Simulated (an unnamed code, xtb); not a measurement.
## Two structures of CH5B2

We compare X, a doublet given by its coordinates, with Y, `B[CH]B`, a doublet. Both are isolated molecules in the gas phase, relaxed with B3LYP-D3(BJ)/6-311G**; the shapes shown needn't be the lowest conformers.

X (Å):

| atom | x (Å) | y (Å) | z (Å) |
| --- | --- | --- | --- |
| C | -0.8879 | 1.5959 | 1.1140 |
| B | -1.0588 | 0.9657 | -0.2826 |
| B | -2.3504 | 1.5362 | 0.6301 |
| H | -2.2562 | 1.3790 | -0.6870 |
| H | -3.4939 | 1.6773 | 0.8820 |
| H | -0.5689 | 0.3854 | -1.1849 |
| H | -0.5775 | 0.9645 | 1.9480 |
| H | -0.4014 | 2.5793 | 1.1877 |

Close contacts (Å): C1–B2 1.54, C1–B3 1.54, B2–B3 1.68, C1–H7 1.09, C1–H8 1.10, B2–H4 1.33, B2–H6 1.18, B3–H4 1.33, B3–H5 1.18.

Y (Å):

```xyz
8

C    -1.1392    0.4386   -1.0578
B    -1.1990    1.5667   -0.0438
B    -0.7515   -0.9781   -0.6748
H     0.0787   -1.5773   -1.2905
H    -0.6580    2.6114   -0.2519
H    -1.2559   -1.5012    0.2735
H    -1.7673    1.4082    0.9951
H    -1.2402    0.6841   -2.1193
```

Energies in hartree; the thermal terms are from B3LYP-D3(BJ)/6-311G** harmonic frequencies (ideal gas, rigid rotor, one conformer each, 298.15 K, 1 atm) and include the zero-point energy:

```
                             X          Y
E, CCSD(T)/def2-SVP  −90.347495  −90.344876
    E, MP2/def2-SVP  −90.296577  −90.287759
  E, MP2/def2-TZVPP  −90.460964  −90.450540
  zero-point energy    0.056805    0.054772
       H(298 K) − E    0.062006    0.060467
       G(298 K) − E    0.031533    0.028738
```

Task: Correct the CCSD(T) difference for the basis set by the MP2 change, then work out ΔE, ΔE₀, ΔH and ΔG for X → Y in kJ/mol (1 Eh = 2625.50 kJ/mol) and the equilibrium ratio [Y]/[X].

Result: 1. Differences Y − X: CCSD(T) +0.002619, MP2 in the small set +0.008818, MP2 in the large set +0.010424 Eh.
2. ΔE = +0.002619 + (+0.010424 − (+0.008818)) = +0.004225 Eh = +11.09 kJ/mol.
3. ΔE₀ = ΔE + ΔZPE = +0.004225 + (−0.002033) Eh = +5.76 kJ/mol.
4. ΔH = ΔE + (−0.001539) Eh = +7.05 kJ/mol.
5. ΔG = ΔE + (−0.002795) Eh = +3.75 kJ/mol, so ΔS = (ΔH − ΔG)/T = +11.1 J/(mol K).
6. kT = 0.9442 mEh, so K = [Y]/[X] = exp(−ΔG/kT) = exp(−1.51) ≈ 0.22.

The two are too close for this level to say which is favoured. An error of 4 kJ/mol in ΔG would change K by a factor of 5. B3LYP-D3(BJ)/6-311G**, HF/def2-SVP gave ΔE the other sign. Mirror images and further conformers aren't counted.

Other levels gave ΔE = −4.5 (B3LYP-D3(BJ)/6-311G**); −71.6 (HF/def2-SVP); +23.2 (MP2/def2-SVP); +6.9 (CCSD(T)/def2-SVP) kJ/mol. Open shells are spin-unrestricted. The correlated steps freeze 3 core orbitals. Programs: unnamed code.

The unnamed code was a development build.
